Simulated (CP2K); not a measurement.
**PBE/def2-SVPD run of C3H4O (propargyl alcohol)**

What is the energy change on altering one bond length of C3H4O (propargyl alcohol) at PBE/def2-SVPD? 

The results are computed with CP2K 2026.2.

## 1. The system as given

C3H4O: 8 atoms, total charge 0, spin state singlet. As SMILES, `C#CCO`. The shape is that of a PBE0-D4/def2-TZVP optimisation. This is one conformer, not always the lowest.

Bond lengths: C1–C2 1.200 Å, C2–C3 1.458 Å, C3–O4 1.410 Å, C1–H5 1.064 Å, C3–H6 1.099 Å, C3–H7 1.093 Å, O4–H8 0.961 Å. Angles: C1–C2–C3 178.1°, C2–C3–O4 113.4°, C2–C1–H5 179.3°, C2–C3–H6 108.8°, C2–C3–H7 109.6°, O4–C3–H6 111.4°, O4–C3–H7 106.3°, C3–O4–H8 108.1°, H6–C3–H7 107.1°.

## 2. The energy at PBE/def2-SVPD

File molecule.xyz:

```xyz
8

C     -0.636000     1.383820    -1.088110
C     -0.111980     0.626580    -0.318250
C      0.516910    -0.328850     0.585990
O     -0.281560    -1.461500     0.847500
H     -1.103180     2.063540    -1.761060
H      1.495600    -0.613620     0.175390
H      0.700350     0.146860     1.552640
H     -0.580130    -1.816820     0.005890
```

File job.inp:

```
&FORCE_EVAL
  METHOD Quickstep
  &DFT
    BASIS_SET_FILE_NAME ./def2_svpd.basis
    POTENTIAL_FILE_NAME POTENTIAL
    &QS
      METHOD GAPW
      EPS_DEFAULT 1.0E-10
    &END QS
    &MGRID
      CUTOFF 280
      REL_CUTOFF 50
      NGRIDS 4
    &END MGRID
    &POISSON
      PERIODIC NONE
      POISSON_SOLVER WAVELET
    &END POISSON
    &SCF
      SCF_GUESS ATOMIC
      EPS_SCF 1.0E-07
      MAX_SCF 100
      ADDED_MOS 5
      &DIAGONALIZATION
        ALGORITHM STANDARD
      &END DIAGONALIZATION
      &MIXING
        METHOD BROYDEN_MIXING
        ALPHA 0.4
        NBUFFER 8
      &END MIXING
    &END SCF
    &XC
      &XC_FUNCTIONAL
        &GGA_X_PBE
        &END GGA_X_PBE
        &GGA_C_PBE
        &END GGA_C_PBE
      &END XC_FUNCTIONAL
    &END XC
    &PRINT
      &MOMENTS
        PERIODIC F
        REFERENCE COM
        MAX_MOMENT 1
      &END MOMENTS
      &MO ON
        ENERGIES T
        OCCUPATION_NUMBERS T
        NDIGITS 6
        &EACH
          QS_SCF 0
        &END EACH
        ADD_LAST NUMERIC
      &END MO
      &LOWDIN ON
      &END LOWDIN
      &HIRSHFELD OFF
      &END HIRSHFELD
    &END PRINT
  &END DFT
  &SUBSYS
    &CELL
      ABC 15.5 15.5 15.5
      PERIODIC NONE
    &END CELL
    &TOPOLOGY
      COORD_FILE_NAME molecule.xyz
      COORD_FILE_FORMAT XYZ
      &CENTER_COORDINATES
      &END CENTER_COORDINATES
    &END TOPOLOGY
    &KIND C
      BASIS_SET def2-SVPD
      POTENTIAL ALL
      LEBEDEV_GRID 194
      RADIAL_GRID 100
    &END KIND
    &KIND O
      BASIS_SET def2-SVPD
      POTENTIAL ALL
      LEBEDEV_GRID 194
      RADIAL_GRID 100
    &END KIND
    &KIND H
      BASIS_SET def2-SVPD
      POTENTIAL ALL
      LEBEDEV_GRID 194
      RADIAL_GRID 100
    &END KIND
  &END SUBSYS
&END FORCE_EVAL

&GLOBAL
  PROJECT_NAME job
  RUN_TYPE ENERGY
  PRINT_LEVEL MEDIUM
&END GLOBAL
```

The run is started by

```
$ OMP_NUM_THREADS=1 cp2k.psmp job.inp > job.out
```

The program printed:

```text
CP2K| version string:                                       CP2K version 2026.2
[...]
 GLOBAL| Method name                                                        CP2K
[...]
 GLOBAL| Run type                                                         ENERGY
[...]
 DFT| Spin restricted Kohn-Sham (RKS) calculation                            RKS
 DFT| Multiplicity                                                             1
[...]
 DFT| Charge                                                                   0
[...]
 FUNCTIONAL| GGA_X_PBE:
[...]
 FUNCTIONAL| GGA_C_PBE:
[...]
 QS| Method:                                                                GAPW
[...]
 QS| Density cutoff [a.u.]:                                                140.0
[...]
 QS| Relative density cutoff [a.u.]:                                        25.0
[...]
                             - Atoms:                                          8
[...]
                             - Spherical basis functions:                    115
[...]
 Number of electrons:                                                         30
[...]
     1 NoMix/Diag. 0.40E+00    4.4     3.28226803      -192.0958590732 -1.92E+02
[...]
    35 Broy./Diag. 0.40E+00    4.2     0.00000009      -191.4979604501 -3.01E-08
  *** SCF run converged in    35 steps ***
[...]
  Overlap energy of the core charge distribution:               0.00007131124488
  Self energy of the core charge distribution:               -165.89025592049973
  Core Hamiltonian energy:                                    -26.32062755889624
  Hartree energy:                                              58.77775079803286
  Exchange-correlation energy:                                -10.97968126370301
[...]
                     Mulliken Population Analysis
 #  Atom  Element  Kind  Atomic population                           Net charge
       1     C        1          7.082277                             -1.082277
       2     C        1          4.859836                              1.140164
       3     C        1          5.430291                              0.569709
       4     O        2          8.458134                             -0.458134
       5     H        3          1.117643                             -0.117643
       6     H        3          1.093266                             -0.093266
       7     H        3          1.157211                             -0.157211
       8     H        3          0.801343                              0.198657
 # Total charge                             30.000000                 -0.000000
[...]
  Dipole moment [Debye]
    X=  0.4530413E+00 Y=  0.3574558E+00 Z= -0.1230129E+01  Total=      1.3587639
 ENERGY| Total FORCE_EVAL ( QS ) energy [hartree]           -191.497960450133832
[...]
```

It took 2.6 min on 1 thread of Arm Neoverse V1, shared host; peak memory 2.8 GiB.

## 3. The distorted shape, same level

File job.inp:

```
&GLOBAL
 PROJECT job
 RUN_TYPE ENERGY
 PRINT_LEVEL MEDIUM
&END GLOBAL

&FORCE_EVAL
 METHOD QS
 &DFT
  BASIS_SET_FILE_NAME ./def2_svpd.basis
  POTENTIAL_FILE_NAME POTENTIAL
  &QS
   METHOD GAPW
   EPS_DEFAULT 1.0E-10
  &END QS
  &MGRID
   CUTOFF 280
   REL_CUTOFF 50
   NGRIDS 4
  &END MGRID
  &POISSON
   PERIODIC NONE
   POISSON_SOLVER WAVELET
  &END POISSON
  &SCF
   SCF_GUESS ATOMIC
   EPS_SCF 1.0E-07
   MAX_SCF 100
   ADDED_MOS 3
   &DIAGONALIZATION
    ALGORITHM STANDARD
   &END DIAGONALIZATION
   &MIXING
    METHOD PULAY_MIXING
    ALPHA 0.3
    NBUFFER 8
   &END MIXING
  &END SCF
  &XC
   &XC_FUNCTIONAL
    &GGA_X_PBE
    &END GGA_X_PBE
    &GGA_C_PBE
    &END GGA_C_PBE
   &END XC_FUNCTIONAL
  &END XC
  &PRINT
   &MOMENTS
    PERIODIC F
    REFERENCE COM
    MAX_MOMENT 1
   &END MOMENTS
   &MO ON
    ENERGIES T
    OCCUPATION_NUMBERS T
    NDIGITS 6
    &EACH
     QS_SCF 0
    &END EACH
    ADD_LAST NUMERIC
   &END MO
   &LOWDIN ON
   &END LOWDIN
   &HIRSHFELD OFF
   &END HIRSHFELD
   &MO_MOLDEN ON
    NDIGITS 8
   &END MO_MOLDEN
  &END PRINT
 &END DFT
 &SUBSYS
  &CELL
   ABC 15.7 15.7 15.7
   PERIODIC NONE
  &END CELL
  &COORD
   C     -0.495862     1.179927    -0.886248
   C      0.028158     0.422687    -0.116388
   C      0.657048    -0.532743     0.787852
   O     -0.141422    -1.665393     1.049362
   H     -1.103180     2.063540    -1.761060
   H      1.635738    -0.817513     0.377252
   H      0.840488    -0.057033     1.754502
   H     -0.439992    -2.020713     0.207752
  &END COORD
  &TOPOLOGY
   &CENTER_COORDINATES
   &END CENTER_COORDINATES
  &END TOPOLOGY
  &KIND C
   BASIS_SET def2-SVPD
   POTENTIAL ALL
   LEBEDEV_GRID 194
   RADIAL_GRID 100
  &END KIND
  &KIND O
   BASIS_SET def2-SVPD
   POTENTIAL ALL
   LEBEDEV_GRID 194
   RADIAL_GRID 100
  &END KIND
  &KIND H
   BASIS_SET def2-SVPD
   POTENTIAL ALL
   LEBEDEV_GRID 194
   RADIAL_GRID 100
  &END KIND
 &END SUBSYS
&END FORCE_EVAL
```

The run is started by

```
$ OMP_NUM_THREADS=1 cp2k.psmp -i job.inp -o job.out
```

The program printed:

```text
CP2K| version string:                                       CP2K version 2026.2
[...]
 GLOBAL| Method name                                                        CP2K
[...]
 GLOBAL| Run type                                                         ENERGY
[...]
 DFT| Spin restricted Kohn-Sham (RKS) calculation                            RKS
 DFT| Multiplicity                                                             1
[...]
 DFT| Charge                                                                   0
[...]
 FUNCTIONAL| GGA_X_PBE:
[...]
 FUNCTIONAL| GGA_C_PBE:
[...]
 QS| Method:                                                                GAPW
[...]
 QS| Density cutoff [a.u.]:                                                140.0
[...]
 QS| Relative density cutoff [a.u.]:                                        25.0
[...]
                             - Atoms:                                          8
[...]
                             - Spherical basis functions:                    115
[...]
 Number of electrons:                                                         30
[...]
     1 NoMix/Diag. 0.30E+00    4.8     2.15858836      -192.0141269232 -1.92E+02
[...]
    31 Pulay/Diag. 0.30E+00    4.4     0.00000004      -191.4594798642 -2.00E-09
  *** SCF run converged in    31 steps ***
[...]
  Overlap energy of the core charge distribution:               0.00006962562491
  Self energy of the core charge distribution:               -165.89025592049973
  Core Hamiltonian energy:                                    -26.54425548108215
  Hartree energy:                                              58.97087227462180
  Exchange-correlation energy:                                -10.89446100021157
[...]
                     Mulliken Population Analysis
 #  Atom  Element  Kind  Atomic population                           Net charge
       1     C        1          7.149717                             -1.149717
       2     C        1          5.289948                              0.710052
       3     C        1          5.447008                              0.552992
       4     O        2          8.467085                             -0.467085
       5     H        3          0.626883                              0.373117
       6     H        3          1.074589                             -0.074589
       7     H        3          1.144261                             -0.144261
       8     H        3          0.800509                              0.199491
 # Total charge                             30.000000                 -0.000000
[...]
  Dipole moment [Debye]
    X=  0.3203970E+00 Y=  0.5540395E+00 Z= -0.1420780E+01  Total=      1.5582776
 ENERGY| Total FORCE_EVAL ( QS ) energy [hartree]           -191.459479864232151
[...]
```

Run time: 2.5 min. Hardware: 1 thread of Arm Neoverse V1, shared host; peak memory 2.6 GiB.

## 4. Results

At PBE/def2-SVPD:

```
                                                         quantity          value
                                        first shape: total energy  -191.49796 Eh
                                       first shape: dipole moment         1.36 D
                                         first shape: HOMO energy       -6.57 eV
                                         first shape: LUMO energy       -0.79 eV
                                       first shape: HOMO–LUMO gap        5.78 eV
                                    distorted shape: total energy  -191.45948 Eh
                                   distorted shape: dipole moment         1.56 D
                                     distorted shape: HOMO energy       -6.52 eV
                                     distorted shape: LUMO energy       -0.93 eV
                                   distorted shape: HOMO–LUMO gap        5.59 eV
energy change with the C1–H5 bond stretched from 1.064 to 1.384 Å       1.047 eV
```

**Reading.** With the C1–H5 bond stretched from 1.064 to 1.384 Å the energy rises by 1.05 eV (101 kJ/mol). The first shape isn't relaxed at this level, so the change isn't measured from a minimum.
